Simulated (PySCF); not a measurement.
**PO (Phosphorus monoxide): UHF/3-21G**

What is the vertical ionisation energy of PO (Phosphorus monoxide) at UHF/3-21G? Input form: a Python script.

The results are computed with PySCF 2.14.0.

4 further runs of the same task are left out: 4 set aside as unsound or not needed.

## 1. Starting point

PO has 2 atoms, charge 0, and is taken as a doublet. SMILES: `O=[P]`. The coordinates come from a PBE0-D4/def2-TZVP relaxation.

Bond lengths: O1–P2 1.474 Å.

## 2. A single-point energy at UHF/3-21G

Input file calc.py:

```python
# Phosphorus monoxide
from pyscf import gto

mol = gto.Mole()
mol.atom = '''
O      0.000000     0.000000    -0.017858
P      0.000000     0.000000     2.767579
'''
mol.basis = '3-21g'
mol.unit = 'bohr'
mol.max_memory = 1860
mol.charge = 0
mol.spin = 1
mol.verbose = 3
mol.build()

mf = mol.UHF()
mf.conv_tol = 1e-10
mf.kernel()
if not mf.converged:
    mf = mf.newton().run(mf.mo_coeff, mf.mo_occ)

etot = mf.e_tot
print('E(%s) = %.9f' % ('HF', etot))
```

Command:

```sh
$ OMP_NUM_THREADS=1 python calc.py
```

The program printed:

```text
converged SCF energy = -413.389361785336  <S^2> = 0.7649678  2S+1 = 2.0149122
E(HF) = -413.389361785
```

Run time: 0.56 s. Hardware: 1 thread of Arm Neoverse V2, shared host; peak memory 0.11 GiB.

## 3. The singlet cation at the same level

Input file calc.py:

```python
from pyscf import gto

mol = gto.M(
    atom='O 0.000000 -0.000000 -0.009450; P -0.000000 0.000000 1.464540',
    spin=0,
    max_memory=1860,
    charge=1,
    basis='3-21g',
    verbose=3,
)

myscf = mol.RHF()
myscf.conv_tol = 1e-10
myscf.kernel()
if not myscf.converged:
    myscf = myscf.newton().run(myscf.mo_coeff, myscf.mo_occ)

etot = myscf.e_tot
print(f'total energy: {etot:.8f} hartree')
```

Command:

```sh
$ OMP_NUM_THREADS=1 python calc.py
```

The program printed:

```text
converged SCF energy = -413.085258323131
total energy: -413.08525832 hartree
```

Run time: 0.54 s. Hardware: 1 thread of Arm Neoverse V2, shared host; peak memory 0.11 GiB.

## 4. Results

At UHF/3-21G:

| quantity | value |
| --- | --- |
| doublet PO: total energy | -413.38936 Eh |
| doublet PO: dipole moment | 2.40 D |
| doublet PO: HOMO energy (highest over α and β) | -8.76 eV |
| doublet PO: LUMO energy (lowest over α and β) | 0.59 eV |
| doublet PO: ⟨S²⟩ | 0.765 |
| singlet cation: total energy | -413.08526 Eh |
| singlet cation: HOMO energy | -23.06 eV |
| singlet cation: LUMO energy | -7.78 eV |
| singlet cation: HOMO–LUMO gap | 15.29 eV |
| vertical ionisation energy (to the singlet cation) | 8.275 eV |

The vertical ionisation energy comes to 8.28 eV (191 kcal/mol). Only the singlet of the ionised species was computed; a triplet could lie lower.
